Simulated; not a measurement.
Input file:

```yaml
crystal:
  periodic: [false, false, false]
  atoms:
    - {symbol: Ge, position_ang: [0.000000, 0.000000, 0.000000]}
    - {symbol: O, position_ang: [0.000000, 0.000000, 5.550000]}
basis:
  gaussian: {orbitals: "6-31G*"}
magnetization: {spin_polarized: true, initial_magnetization: 4}
hamiltonian: {pseudopotentials: {relativity: scalar}}
correlation: {method: ccsd, electrons: outside_noble_gas}
scf: {lower_state_search: off}
output: {forces: true}
```

```sh
$ dft run in.yaml --threads 1 --pin off --events-out ev --progress --plain --max-ram 2393MiB
```

Question: How does this run end?

Answer: Converged. The settings were drawn as a stress test.
```
these checks for a lower state are left out or cut short: starts, cluster_reference, orbital_swaps, neighbouring_geometries, increment
434 factors; integrals over basis functions are off by at most 1.1e-4 eV
mean field evaluation 1: about -58974.1022 eV, gradient 9.0e0 eV
mean field evaluation 2: about -58974.1104 eV, gradient 9.0e0 eV
mean field evaluation 4: about -58974.5497 eV, gradient 1.2e0 eV
mean field evaluation 8: about -58974.5602 eV, gradient 2.0e-4 eV
mean field evaluation 16: about -58974.5599 eV, gradient 3.9e-1 eV
mean field evaluation 32: about -58974.5668 eV, gradient 3.2e-3 eV
mean field -58974.56686276 eV, -2167.2753578093 hartree, gradient 6.1e-10 eV, S^2 6.013657; 1 other end points of the search recorded, 0 dependent functions left out
15 core orbitals not correlated: weight in the atoms' cores, before any rotation towards them, 1.000 or more for the frozen orbitals, at most 0.000 for the correlated occupied ones
reference -58974.56686276 eV, -2167.2753578093 hartree; 7, 3 occupied and 28, 32 virtual orbitals, 434 factors
second order -3.69679031 eV of doubles, -0.00000000 eV of singles
cycle   1  -4.31659222 eV  change   -6.2e-1 eV  update   5.5e-2
cycle   2  -4.53037567 eV  change   -2.1e-1 eV  update   1.9e-2
cycle   3  -4.53836604 eV  change   -8.0e-3 eV  update   4.5e-3
cycle   4  -4.54025013 eV  change   -1.9e-3 eV  update   9.4e-4
...
cycle  23  -4.54014937 eV  change    1.6e-8 eV  update   1.0e-8
cycle  24  -4.54014937 eV  change   7.5e-11 eV  update   8.6e-9
cycle  25  -4.54014937 eV  change    4.5e-9 eV  update   8.2e-9
cycle   1  -4.54014928 eV  update   3.7e-8
cycle   2  -4.54014926 eV  change    1.6e-8 eV  update   1.3e-8
cycle   3  -4.54014926 eV  change   -2.9e-9 eV  update   4.3e-9
cycle   4  -4.54014926 eV  change   -1.2e-9 eV  update   3.3e-9
cycle   5  -4.54014926 eV  change  -4.7e-10 eV  update   2.7e-9
cycle   6  -4.54014926 eV  change   6.2e-10 eV  update   1.6e-9
cycle   7  -4.54014926 eV  change   2.5e-10 eV  update  4.3e-10
the calculation of the forces begins
Total energy: -58979.10701202 eV, -2167.4422052173 hartree
Relativity: scalar
Atom 0 at     0.000000     0.000000     0.000000 Å, force     0.000000     0.000000     0.009309 eV/Å
Atom 1 at     0.000000     0.000000     5.550000 Å, force    -0.000000    -0.000000    -0.009309 eV/Å
Dipole moment:     0.000000     0.000000     0.004080 e Å
Checks for a lower state left out: starts, cluster_reference, orbital_swaps, neighbouring_geometries, increment
```

Timing: the CCSD/6-31G* run behind this (2 atoms in its input) needed 2.9 s of wall time on one thread of Intel Xeon 6975P-C. The host was shared with other jobs. The program was a development build.
